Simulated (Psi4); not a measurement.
# CH3O2 (SMILES [O]CO) at UB2PLYP/def2-TZVP (density fitting for correlation)

What is the energy change on altering one bond length of CH3O2 at UB2PLYP/def2-TZVP (density fitting for correlation)? 

The results are computed with Psi4 1.11.

2 further runs of the same task are left out: 2 set aside as unsound or not needed.

## (1) Starting point

CH3O2: 6 atoms, total charge 0, spin state doublet. SMILES: `[O]CO`. The coordinates come from a GFN2-xTB relaxation. This is one conformer, not always the lowest.

Bond lengths: O1–C2 1.272 Å, C2–O3 1.402 Å, C2–H4 1.135 Å, C2–H5 1.135 Å, O3–H6 0.963 Å. Angles: O1–C2–O3 116.7°, O1–C2–H4 111.1°, O1–C2–H5 111.1°, O3–C2–H4 108.3°, O3–C2–H5 108.3°, C2–O3–H6 111.7°, H4–C2–H5 99.9°.

## (2) A single-point energy at UB2PLYP/def2-TZVP (density fitting for correlation)

Contents of ch3o2.json:

```json
{
  "schema_name": "qcschema_input",
  "schema_version": 1,
  "molecule": {
    "schema_name": "qcschema_molecule",
    "schema_version": 2,
    "symbols": ["O", "C", "O", "H", "H", "H"],
    "geometry": [-0.36658797, -2.85418565, 0.79498888, 0.12124483, -0.66115848, -0.06047124, -1.08634686, 1.37778042, 1.12631456, -0.27680708, -0.54601747, -2.16543717, 2.23295708, -0.28311877, -0.06203971, -0.6244789, 2.96669994, 0.36662577],
    "molecular_charge": 0,
    "molecular_multiplicity": 2,
    "fix_symmetry": "c1"
  },
  "driver": "energy",
  "model": {
    "method": "b2plyp",
    "basis": "def2-TZVP"
  },
  "keywords": {
    "reference": "uks",
    "puream": true,
    "e_convergence": 1e-09,
    "d_convergence": 1e-08,
    "scf_type": "pk",
    "dft_radial_points": 99,
    "dft_spherical_points": 590,
    "num_frozen_docc": 3,
    "maxiter": 200
  }
}
```

The run is started by

```sh
$ psi4 --qcschema ch3o2.json -n 1 --memory 1600MB
```

stdout:

```text
[...]
  Running in c1 symmetry.
[...]
  Nuclear repulsion =   75.039383997211900
[...]
  Multiplicity = 2
[...]
  Nalpha       = 13
  Nbeta        = 12
[...]
    Number of basis functions: 111
[...]
   @UKS iter   1:  -189.83101738158419   -3.99719e-01   5.70293e-03 DIIS/ADIIS
[...]
   @UKS iter  17:  -190.02008909395440   -3.80851e-11   7.92584e-09 DIIS
[...]
   @S^2 Observed:                7.605257125E-01
[...]
    Orbital Energies [Eh]
    ---------------------
    Alpha Occupied:
       1A    -19.791370     2A    -19.736865     3A    -10.734357
       4A     -1.255755     5A     -1.164529     6A     -0.763853
       7A     -0.642540     8A     -0.617946     9A     -0.565872
      10A     -0.465898    11A     -0.454657    12A     -0.404605
      13A     -0.355164
    Alpha Virtual:
      14A      0.060744    15A      0.110593    16A      0.143531
      17A      0.164048    18A      0.203162    19A      0.290475
      20A      0.332582    21A      0.381831    22A      0.426429
      23A      0.445926    24A      0.457478    25A      0.487589
[...]
  @UKS Final Energy:  -190.02008909395440
   => Energetics <=
    Nuclear Repulsion Energy =             75.0393839972118997
    One-Electron Energy =                -408.7324403439743037
    Two-Electron Energy =                 155.0262398781898980
    DFT Exchange-Correlation Energy =     -11.3532726253818712
    Empirical Dispersion Energy =           0.0000000000000000
    VV10 Nonlocal Energy =                  0.0000000000000000
    Total Energy =                       -190.0200890939543967
[...]
 Multipole Moments:
 ------------------------------------------------------------------------------------
     Multipole            Electronic (a.u.)      Nuclear  (a.u.)        Total (a.u.)
 ------------------------------------------------------------------------------------
 L = 1.  Multiply by 2.5417464519 to convert [e a0] to [Debye]
 Dipole X            :         -0.6957744            1.3062753            0.6105009
 Dipole Y            :         -1.2164103            1.9903650            0.7739547
 Dipole Z            :          0.9830081           -1.8117918           -0.8287838
 Magnitude           :                                                    1.2878663
[...]
```

The result, in JSON:

```text
{
 "driver": "energy",
 "model": {
  "method": "b2plyp",
  "basis": "def2-TZVP"
 },
 "success": true,
 "return_result": -190.2154564631561,
 "properties": {
  "calcinfo_nbasis": 111,
  "calcinfo_nmo": 111,
  "calcinfo_nalpha": 13,
  "calcinfo_nbeta": 12,
  "calcinfo_natom": 6,
  "nuclear_repulsion_energy": 75.0393839972119,
  "return_energy": -190.2154564631561,
  "scf_one_electron_energy": -408.7324403439743,
  "scf_two_electron_energy": 155.0262398781899,
  "scf_xc_energy": -11.353272625381871,
  "scf_dipole_moment": [0.610500895055043, 0.7739546823230976, -0.8287837712158367],
  "scf_total_energy": -190.0200890939544,
  "scf_iterations": 17
 }
}
```

Wall time 26 s (1 thread of Intel Xeon 6975P-C (Granite Rapids), shared host); peak memory 0.63 GiB.

## (3) The distorted shape at the same level

Contents of job.in:

```
memory 1600 mb

molecule m {
  0 2
  O     -0.43585777    -3.09248767     0.90892425
  C      0.05197503    -0.89946050     0.05346413
  O     -1.15561666     1.13947840     1.24024993
  H     -0.34607688    -0.78431949    -2.05150180
  H      2.16368728    -0.52142079     0.05189566
  H     -0.62447890     2.96669994     0.36662577
  units bohr
  symmetry c1
}

set basis def2-TZVP
set reference uks
set puream true
set e_convergence 1e-09
set d_convergence 1e-08
set scf_type pk
set dft_radial_points 99
set dft_spherical_points 590
set num_frozen_docc 3
set maxiter 200

e_tot, wfn = energy("b2plyp", return_wfn=True)
```

The run is started by

```sh
$ psi4 -n 1 job.in job.out
```

job.out:

```text
[...]
  Running in c1 symmetry.
[...]
  Nuclear repulsion =   74.312846903284395
[...]
  Multiplicity = 2
[...]
  Nalpha       = 13
  Nbeta        = 12
[...]
    Number of basis functions: 111
[...]
   @UKS iter   1:  -189.80068747044837   -4.44361e-01   5.72623e-03 ADIIS/DIIS
[...]
   @UKS iter  18:  -190.00245411865086   -2.57216e-11   9.02233e-09 DIIS
[...]
   @S^2 Observed:                7.606780501E-01
[...]
    Orbital Energies [Eh]
    ---------------------
    Alpha Occupied:
       1A    -19.791067     2A    -19.746926     3A    -10.732456
       4A     -1.252642     5A     -1.142279     6A     -0.754119
       7A     -0.621755     8A     -0.616424     9A     -0.562273
      10A     -0.456355    11A     -0.451944    12A     -0.402463
      13A     -0.351725
    Alpha Virtual:
      14A      0.040877    15A      0.105160    16A      0.144491
      17A      0.164418    18A      0.198549    19A      0.291761
      20A      0.331581    21A      0.379440    22A      0.393162
      23A      0.446274    24A      0.458717    25A      0.473398
[...]
  @UKS Final Energy:  -190.00245411865086
   => Energetics <=
    Nuclear Repulsion Energy =             74.3128469032843952
    One-Electron Energy =                -407.4053528810259195
    Two-Electron Energy =                 154.4147730215221941
    DFT Exchange-Correlation Energy =     -11.3247211624315121
    Empirical Dispersion Energy =           0.0000000000000000
    VV10 Nonlocal Energy =                  0.0000000000000000
    Total Energy =                       -190.0024541186508600
[...]
 Multipole Moments:
 ------------------------------------------------------------------------------------
     Multipole            Electronic (a.u.)      Nuclear  (a.u.)        Total (a.u.)
 ------------------------------------------------------------------------------------
 L = 1.  Multiply by 2.5417464519 to convert [e a0] to [Debye]
 Dipole X            :         -0.7222928            1.3384217            0.6161288
 Dipole Y            :         -1.2789015            2.1009549            0.8220534
 Dipole Z            :          1.0228784           -1.8646664           -0.8417880
 Magnitude           :                                                    1.3281542
[...]
```

Run time: 28 s. Hardware: 1 thread of Intel Xeon 6975P-C (Granite Rapids), shared host; peak memory 0.63 GiB.

## (4) Results

Level: UB2PLYP/def2-TZVP (density fitting for correlation), 3 core orbitals frozen.

| quantity | value |
| --- | --- |
| first shape: total energy | -190.21546 Eh |
| first shape: HOMO energy (SCF part's orbitals) (highest over α and β) | -9.66 eV |
| first shape: LUMO energy (SCF part's orbitals) (lowest over α and β) | -1.83 eV |
| first shape: ⟨S²⟩ | 0.761 |
| distorted shape: total energy | -190.20083 Eh |
| distorted shape: HOMO energy (SCF part's orbitals) (highest over α and β) | -9.57 eV |
| distorted shape: LUMO energy (SCF part's orbitals) (lowest over α and β) | -1.82 eV |
| distorted shape: ⟨S²⟩ | 0.761 |
| energy change with the O3–H6 bond stretched from 0.963 to 1.108 Å | 0.398 eV |

What this shows: With the O3–H6 bond stretched from 0.963 to 1.108 Å the energy rises by 0.40 eV (38.4 kJ/mol). The first shape isn't relaxed at this level, so the change isn't measured from a minimum.
